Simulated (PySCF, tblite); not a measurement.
Isomers of C5H10N (doublet state), one GFN2-xTB conformer each. Single-point energies are computed at B3LYP/pcH-1 (PySCF, gas phase, no added dispersion term), electronic only. GFN2-xTB treats the open shell by occupation alone, and not every SCF solution was tested for stability.

| SMILES | GFN2-xTB relative energy (kJ/mol) |
| --- | --- |
| C[C@@H]1CC[CH]N1 | 0.0 |
| CCN1C[CH]C1 | 109.7 |
| C=N[C](C)CC | 24.4 |

Conformers: `[CH3:1][C@@H:2]1[CH2:3][CH2:4][CH:5][NH:6]1` (doublet state) with C1–C2–C3–C4 -153°, C2–C3–C4–C5 30°, C3–C4–C5–N6 -17°, C4–C5–N6–C2 -5°; `[CH3:1][CH2:2][N:3]1[CH2:4][CH:5][CH2:6]1` (doublet state) with C1–C2–N3–C4 178°; `[CH2:1]=[N:2][C:3]([CH3:4])[CH2:5][CH3:6]` (doublet state) with C1–N2–C3–C4 19°, N2–C3–C5–C6 114°.

Q: What does B3LYP/pcH-1 give for the same structures?

A: 
```tsv
SMILES	B3LYP/pcH-1 E (Eh)	B3LYP/pcH-1 (kJ/mol)	GFN2-xTB (kJ/mol)	point group
C[C@@H]1CC[CH]N1	-251.27238	0.0	0.0	C1
C=N[C](C)CC	-251.26965	7.2	24.4	C1
CCN1C[CH]C1	-251.21673	146.1	109.7	C1
```

Both levels put the same isomer lowest; measured from each level's own lowest isomer, the values differ by up to 36.4 kJ/mol (CCN1C[CH]C1: 109.7 against 146.1). As drawn, the lowest has an N–H bond, which the highest lacks; the highest has a four-membered ring, which the lowest lacks. Neighbours under 21 kJ/mol apart (C[C@@H]1CC[CH]N1 and C=N[C](C)CC) can change places with a better method, another conformer or zero-point energy.

Q: What happens when harmonic zero-point energies from GFN2-xTB frequencies are added?

A: 
```json
{"SMILES": "C[C@@H]1CC[CH]N1", "ZPE (kJ/mol)": "368.1", "electronic (kJ/mol)": "0.0", "with ZPE (kJ/mol)": "1.8"}
{"SMILES": "C=N[C](C)CC", "ZPE (kJ/mol)": "359.1", "electronic (kJ/mol)": "7.2", "with ZPE (kJ/mol)": "0.0"}
{"SMILES": "CCN1C[CH]C1", "ZPE (kJ/mol)": "362.0", "electronic (kJ/mol)": "146.1", "with ZPE (kJ/mol)": "141.8"}
```

The zero-point energies span 9.0 kJ/mol. C=N[C](C)CC becomes the lowest.

Wall times with 16 atoms in the input: PySCF (3 runs), 75 s to 1.7 min each. They ran on one thread of Arm Neoverse N1 or Intel Xeon at 2.5 GHz. The hosts were shared, so the times are rough.
